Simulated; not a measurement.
Input file:

```yaml
crystal:
  periodic: [false, false, false]
  atoms:
    - {symbol: As, position_ang: [0.031969, 0.000000, 0.000000]}
    - {symbol: H, position_ang: [-0.214355, 0.000000, 1.829972]}
    - {symbol: H, position_ang: [-0.973788, -1.139440, 0.000000]}
    - {symbol: H, position_ang: [-0.973791, 1.139438, 0.000000]}
    - {symbol: H, position_ang: [-0.214355, 0.000000, -1.829972]}
basis:
  gaussian: {orbitals: def2-mTZVP}
magnetization: {spin_polarized: true, initial_magnetization: 1}
hamiltonian: {xc: {name: B3LYP}}
correlation: {method: ccsdt_q, electrons: outside_noble_gas}
```

```sh
$ dft run in.yaml --threads 1 --pin off --events-out ev --progress --plain --max-ram 2393MiB
```

Log:

```
790 factors; integrals over basis functions are off by at most 2.1e-7 eV
mean field evaluation 1: about -60904.1624 eV, gradient 9.8e0 eV
mean field evaluation 2: about -60904.1609 eV, gradient 9.8e0 eV
mean field evaluation 4: about -60904.5238 eV, gradient 1.2e0 eV
mean field evaluation 8: about -60904.5356 eV, gradient 1.3e-2 eV
mean field evaluation 16: about -60904.5356 eV, gradient 8.3e-7 eV
mean field -60904.53556634 eV, -2238.2003994861 hartree, gradient 8.1e-7 eV, S^2 0.773364; 0 other end points of the search recorded, 0 dependent functions left out
14 core orbitals not correlated: weight in the atoms' cores, before any rotation towards them, 1.000 or more for the frozen orbitals, at most 0.000 for the correlated occupied ones
reference -60854.70608087 eV, -2236.3691996706 hartree; 5, 4 occupied and 29, 30 virtual orbitals, 790 factors
second order -3.36102939 eV of doubles, -0.27491648 eV of singles
cycle   1  -4.05428646 eV  change   -4.2e-1 eV  update   7.2e-2
cycle   2  -4.36429814 eV  change   -3.1e-1 eV  update   3.3e-2
cycle   3  -4.45227947 eV  change   -8.8e-2 eV  update   1.6e-2
cycle   4  -4.45895456 eV  change   -6.7e-3 eV  update   7.4e-3
cycle   5  -4.46357212 eV  change   -4.6e-3 eV  update   2.2e-3
cycle   6  -4.46323600 eV  change    3.4e-4 eV  update   7.7e-4
cycle   7  -4.46326645 eV  change   -3.0e-5 eV  update   2.5e-4
cycle   8  -4.46346712 eV  change   -2.0e-4 eV  update   1.0e-4
cycle   9  -4.46336369 eV  change    1.0e-4 eV  update   5.5e-5
cycle  10  -4.46334964 eV  change    1.4e-5 eV  update   2.5e-5
cycle  11  -4.46336086 eV  change   -1.1e-5 eV  update   1.1e-5
cycle  12  -4.46335921 eV  change    1.6e-6 eV  update   3.9e-6
cycle  13  -4.46335592 eV  change    3.3e-6 eV  update   1.9e-6
cycle  14  -4.46335311 eV  change    2.8e-6 eV  update   7.5e-7
cycle  15  -4.46335322 eV  change   -1.1e-7 eV  update   3.2e-7
perturbative correction -0.00429787 eV, -0.0001579437 hartree
Total energy: -60859.17373195 eV, -2236.5333828196 hartree
```

Ran on 1 thread of Arm Neoverse V1, shared host: 11 s wall, 0.21 GiB peak host memory.
